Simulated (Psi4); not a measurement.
# BLYP/def2-TZVP run of CH5B (BH2Me)

Aim: the energy change on altering one bond length of CH5B (BH2Me) at BLYP/def2-TZVP, from 2 runs. 

Program for the calculation: Psi4 1.11.

## (1) Starting point

CH5B: 7 atoms, total charge 0, spin state singlet. As SMILES, `[H]B([H])C`. Geometry: relaxed at GFN2-xTB.

Bond lengths: B1–C4 1.565 Å, B1–H2 1.170 Å, B1–H3 1.170 Å, C4–H5 1.093 Å, C4–H6 1.087 Å, C4–H7 1.088 Å. Angles: B1–C4–H5 107.0°, B1–C4–H6 114.5°, B1–C4–H7 113.9°, H2–B1–C4 120.0°, H3–B1–C4 120.6°, H5–C4–H6 106.4°, H5–C4–H7 105.8°, H6–C4–H7 108.6°, H2–B1–H3 119.4°.

## (2) A single-point energy at BLYP/def2-TZVP

Input file run.py:

```python
import psi4

psi4.set_memory(1600000000)
psi4.set_num_threads(1)
psi4.core.set_output_file('ch5b.out', False)

mol = psi4.geometry("""
0 1
B      0.84062577     1.47606508     0.01182969
H      3.05179431     1.47837054     0.01698864
H     -0.24505968     3.39791654    -0.11601029
C     -0.63714006    -1.08464610     0.07505992
H     -0.76647292    -1.75627367    -1.87298315
H     -2.56679610    -0.93779549     0.76628394
H      0.32304868    -2.57363691     1.11881235
units bohr
symmetry c1
no_reorient
no_com
""")

options = {'puream': True, 'e_convergence': 1e-09, 'd_convergence': 1e-08, 'scf_type': 'pk', 'dft_radial_points': 99, 'dft_spherical_points': 590}
psi4.set_options(options)

e, wfn = psi4.energy("blyp/def2-TZVP", return_wfn=True)
psi4.oeprop(wfn, "WIBERG_LOWDIN_INDICES", "DIPOLE", "MAYER_INDICES")
print('E =', round(e, 9))
```

Run with:

```sh
$ python run.py
```

ch5b.out:

```text
[...]
  Running in c1 symmetry.
[...]
  Nuclear repulsion =   31.931012603101181
[...]
  Multiplicity = 1
[...]
  Nalpha       = 8
  Nbeta        = 8
[...]
    Number of basis functions: 92
[...]
   @RKS iter   1:   -65.47312790513061   -2.11255e-01   1.00368e-02 DIIS/ADIIS
[...]
   @RKS iter  11:   -65.91393496308736   -7.67386e-13   1.19513e-09 DIIS
[...]
    Orbital Energies [Eh]
    ---------------------
    Doubly Occupied:
       1A     -9.881815     2A     -6.526093     3A     -0.629773
       4A     -0.430160     5A     -0.366612     6A     -0.357692
       7A     -0.290247     8A     -0.280895
[...]
  @RKS Final Energy:   -65.91393496308736
   => Energetics <=
    Nuclear Repulsion Energy =             31.9310126031011805
    One-Electron Energy =                -150.0162326911305115
    Two-Electron Energy =                  63.4807394522195807
    DFT Exchange-Correlation Energy =     -11.3094543272776065
    Empirical Dispersion Energy =           0.0000000000000000
    VV10 Nonlocal Energy =                  0.0000000000000000
    Total Energy =                        -65.9139349630873568
[...]
 Multipole Moments:
 ------------------------------------------------------------------------------------
     Multipole            Electronic (a.u.)      Nuclear  (a.u.)        Total (a.u.)
 ------------------------------------------------------------------------------------
 L = 1.  Multiply by 2.5417464519 to convert [e a0] to [Debye]
 Dipole X            :         -0.2952116            0.1768028           -0.1184088
 Dipole Y            :         -0.7036081            0.4810298           -0.2225783
 Dipole Z            :         -0.4497048            0.4225995           -0.0271054
 Magnitude           :                                                    0.2535675
[...]
```

The script printed:

```text
E = -65.913934963
```

It took 24 s on 1 thread of AMD EPYC 7R43 (Zen 3), shared host; peak memory 0.84 GiB.

## (3) The distorted shape: energy and gradient at BLYP/def2-TZVP

Input file job.inp:

```
memory 1600 MB

molecule molecule1 {
  0 1
  B      1.80550670     1.40263599    -0.33380122
  H      4.01667524     1.40494145    -0.32864227
  H      0.71982125     3.32448746    -0.46164119
  C      0.32774087    -1.15807519    -0.27057099
  H      0.19840802    -1.82970275    -2.21861406
  H     -2.56679610    -0.93779549     0.76628394
  H      1.28792961    -2.64706599     0.77318144
  units bohr
  symmetry c1
  no_reorient
  no_com
}

set {
  basis                def2-TZVP
  puream               true
  e_convergence        1e-09
  d_convergence        1e-08
  scf_type             pk
  dft_radial_points    99
  dft_spherical_points 590
}

result, w = gradient('blyp', return_wfn=True)
oeprop(w, 'WIBERG_LOWDIN_INDICES', 'DIPOLE', 'MULLIKEN_CHARGES')
```

Run with:

```sh
$ psi4 -n 1 job.inp job.out
```

job.out:

```text
[...]
  Running in c1 symmetry.
[...]
  Nuclear repulsion =   30.598358857289853
[...]
  Multiplicity = 1
[...]
  Nalpha       = 8
  Nbeta        = 8
[...]
    Number of basis functions: 92
[...]
   @RKS iter   1:   -65.30984232134385   -1.56800e-01   1.04633e-02 DIIS/ADIIS
[...]
   @RKS iter  12:   -65.84768855201477   -3.86535e-12   2.25779e-09 DIIS
[...]
    Orbital Energies [Eh]
    ---------------------
    Doubly Occupied:
       1A     -9.924183     2A     -6.533338     3A     -0.618819
       4A     -0.433195     5A     -0.368355     6A     -0.330499
       7A     -0.296304     8A     -0.263833
[...]
  @RKS Final Energy:   -65.84768855201477
   => Energetics <=
    Nuclear Repulsion Energy =             30.5983588572898526
    One-Electron Energy =                -147.2963063105335948
    Two-Electron Energy =                  62.0305849409884473
    DFT Exchange-Correlation Energy =     -11.1803260397594766
    Empirical Dispersion Energy =           0.0000000000000000
    VV10 Nonlocal Energy =                  0.0000000000000000
    Total Energy =                        -65.8476885520147732
[...]
  -Total Gradient:
     Atom            X                  Y                   Z
    ------   -----------------  -----------------  -----------------
       1        0.019345869364     0.012909340700    -0.003562613198
       2       -0.014238548495     0.001340263146     0.000032237793
       3        0.004512035108    -0.012286223979     0.001684245037
       4        0.052597587959    -0.016786473580    -0.026651299437
       5        0.009389713223     0.002308764872     0.006492204929
       6       -0.076259383631     0.007181613736     0.028424165533
       7        0.004652772142     0.005332771942    -0.006419075325
[...]
 Multipole Moments:
 ------------------------------------------------------------------------------------
     Multipole            Electronic (a.u.)      Nuclear  (a.u.)        Total (a.u.)
 ------------------------------------------------------------------------------------
 L = 1.  Multiply by 2.5417464519 to convert [e a0] to [Debye]
 Dipole X            :        -14.5307160           14.6500167            0.1193007
 Dipole Y            :          0.4252066           -0.6204065           -0.1951999
 Dipole Z            :          4.6601761           -4.7618642           -0.1016881
 Magnitude           :                                                    0.2503520
[...]
  Mulliken Charges: (a.u.)
   Center  Symbol    Alpha    Beta     Spin     Total
       1     B     2.49159  2.49159  0.00000  0.01682
       2     H     0.50004  0.50004  0.00000 -0.00009
       3     H     0.49977  0.49977  0.00000  0.00045
       4     C     3.15506  3.15506  0.00000 -0.31012
       5     H     0.43563  0.43563  0.00000  0.12875
       6     H     0.48190  0.48190  0.00000  0.03620
       7     H     0.43600  0.43600  0.00000  0.12799
   Total alpha =  8.00000, Total beta =  8.00000, Total charge = -0.00000
  Wiberg Bond Indices using Orthogonal Lowdin Orbitals:
[...]
```

It took 33 s on 1 thread of AMD EPYC 7R43 (Zen 3), shared host; peak memory 0.85 GiB.

## (4) Outcome

At BLYP/def2-TZVP:

| quantity | value |
| --- | --- |
| first shape: total energy | -65.91393 Eh |
| first shape: dipole moment | 0.64 D |
| first shape: HOMO energy | -7.64 eV |
| first shape: LUMO energy | -2.18 eV |
| first shape: HOMO–LUMO gap | 5.46 eV |
| distorted shape: total energy | -65.84769 Eh |
| distorted shape: dipole moment | 0.64 D |
| distorted shape: HOMO energy | -7.18 eV |
| distorted shape: LUMO energy | -2.43 eV |
| distorted shape: HOMO–LUMO gap | 4.75 eV |
| distorted shape: largest force on an atom | 4.201 eV/Å |
| energy change with the C4–H6 bond stretched from 1.087 to 1.631 Å | 1.803 eV |

With the C4–H6 bond stretched from 1.087 to 1.631 Å the energy rises by 1.80 eV (42 kcal/mol). The first shape isn't relaxed at this level, so the change isn't measured from a minimum. Mulliken charges (distorted shape) run from -0.31 on C4 to +0.13 on H5.
